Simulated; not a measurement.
Two isomers of C3H4FN: A = `N=C1CC1F`, B = `CC(F)=C=N`.

Gas-phase electronic energies from the program, PBE0-D4/def2-TZVP geometries. CCSD(T)/CBS is the MP2 limit (def2-TZVPP, def2-QZVPP) plus CCSD(T) − MP2 in def2-TZVPP, frozen cores. DFT in def2-TZVPP. B3LYP here is the variant with VWN-RPA as its local correlation; programs differ in this. Each species was taken in one conformer, which may not be the lowest.

A:

Z-matrix (Å, degrees):
```
C
C 1 1.462
C 1 1.526 2 58.6
H 1 1.086 2 121.7 3 -105.3
H 1 1.087 2 115.6 3 106.9
N 2 1.252 1 144.7 3 -173.9
F 3 1.361 1 118.9 2 109.1
H 3 1.086 1 117.8 2 -110.1
H 6 1.022 2 110.4 1 172.6
```

B:

```xyz
9

C    -0.124   -0.750   -1.054
C    -0.155    0.485   -0.240
F    -0.351    1.629   -0.937
C     0.010    0.562    1.058
N     0.024    0.585    2.282
H     0.033   -1.620   -0.417
H     0.681   -0.709   -1.794
H    -1.071   -0.878   -1.588
H     0.953    0.695    2.691
```

(1) Which isomer does CCSD(T)/CBS put lower? Give the gap. (Best estimate.)

(2) Give E(B) − E(A) in kcal/mol with HF/def2-TZVPP, BLYP-D4, B3LYP-D4, B3LYP, CCSD/def2-TZVPP, PBE0-D4, LDA (SPW92). (Best estimate.)

(3) Does the order hold for the free energy at 298.15 K (harmonic terms from PBE0-D4)? (Best estimate.)

Largest T1 diagnostic: 0.013.

Answers

(1) Computed: B, by 11.2 kcal/mol.

(2) The program gave: HF/def2-TZVPP -12.2, BLYP-D4 -15.8, B3LYP-D4 -13.9, B3LYP -14.1, CCSD/def2-TZVPP -10.8, PBE0-D4 -9.5, LDA (SPW92) -9.5. None reverses the order clearly.

(3) Computed: Yes: G(B) − G(A) = -12.2 kcal/mol, for one conformer each.

From PBE to PBE0 (25 % exact exchange), in def2-TZVPP and without D4, E(B) − E(A) moves by +2.0 kcal/mol. At CCSD(T), def2-SVP lies +1.2 kcal/mol from the extrapolated value and def2-TZVPP −0.0 kcal/mol.

Wall times of runs on species here (9 atoms): BLYP-D4/def2-TZVPP single point (2 runs), 2.2 to 2.5 s each; PBE0-D4/def2-TZVPP single point (2 runs), 2.8 to 3.2 s each; CCSD(T)/def2-SVP single point (2 runs), 5.5 s each; MP2/def2-QZVPP single point (2 runs), 24 to 26 s each; CCSD(T)/def2-TZVPP single point (2 runs), 2.2 min each; PBE0-D4/def2-TZVP vibrational analysis (2 runs), 2.3 to 2.4 min each. They ran on 2 threads of Arm Neoverse V1 or Arm Neoverse V2. The hosts were shared, and the program was a development build.
